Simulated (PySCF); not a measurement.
**Building multiplets from coupling constants**

Bonds (- single, = double, # triple, : aromatic): C1-C2 1.487 Å, C2=C3 1.340 Å, C3-C4 1.474 Å, C4=O5 1.206 Å, C4-O6 1.345 Å. C1 carries H7, H8, H9; C2 carries H10; C3 carries H11; O6 carries H12. Stereochemistry as in C/C=C/C(=O)O.

Level of theory: spin–spin couplings from B3LYP/pcJ-1 (without the spin–dipole term), GIAO PBE0/pcSseg-1 shieldings, geometry: PBE0-D3(BJ)/def2-SVP, in PySCF 2.14.0 with density-fitted response routines (gas phase, equivalent nuclei averaged, one computed conformer, non-relativistic).

References, each an isolated molecule treated in the same way: TMS for $^{1}$H.

Spectrometer: 400 MHz for $^{1}$H. First-order analysis; couplings under 1 Hz (under 4 Hz in carbon signals) are ignored, and nearly equal couplings are merged; the smaller ones broaden or split the lines further.

**Question.** What pattern does H7/H8/H9 show ($^{1}$H)?

**Answer.** A doublet of doublets at δ 2.01: 8.3 Hz to H10 (1 × $^{1}$H, 3 bonds away), 2.3 Hz to H11 (1 × $^{1}$H, 4 bonds away). Lines in Hz from the centre (relative intensity): +5.3 (1), +3.0 (1), -3.0 (1), -5.3 (1). The outer lines are 10.6 Hz apart, the sum of the couplings kept, or 0.026 ppm at this field.

**Question.** What pattern does H10 show ($^{1}$H)?

**Answer.** A doublet of quartets at δ 7.14: 16.8 Hz to H11 (1 × $^{1}$H, 3 bonds away), 8.3 Hz to H7/H8/H9 (3 × $^{1}$H, 3 bonds away). Lines in Hz from the centre (relative intensity): +20.9 (1), +12.6 (3), +4.2 (3), +4.0 (1), -4.0 (1), -4.2 (3), -12.6 (3), -20.9 (1). The outer lines are 41.7 Hz apart, the sum of the couplings kept, or 0.104 ppm at this field.

**Question.** What pattern does H11 show ($^{1}$H)?

**Answer.** A doublet of quartets at δ 5.75: 16.8 Hz to H10 (1 × $^{1}$H, 3 bonds away), 2.3 Hz to H7/H8/H9 (3 × $^{1}$H, 4 bonds away). Lines in Hz from the centre (relative intensity): +11.8 (1), +9.6 (3), +7.2 (3), +5.0 (1), -5.0 (1), -7.2 (3), -9.6 (3), -11.8 (1). The outer lines are 23.7 Hz apart, the sum of the couplings kept, or 0.059 ppm at this field.

Exchangeable OH/NH protons stand at their gas-phase positions; hydrogen bonding in a real sample shifts them, mostly to higher δ. Unscaled 3J(H,H) at this level run about 10 % above measured values.

Wall-clock times with 12 atoms in the input: PBE0/pcSseg-1 NMR shielding, 9.5 s; B3LYP/pcJ-1 indirect spin-spin coupling, 28 s. They ran on one thread (processor not recorded). This isn't a like-for-like benchmark.
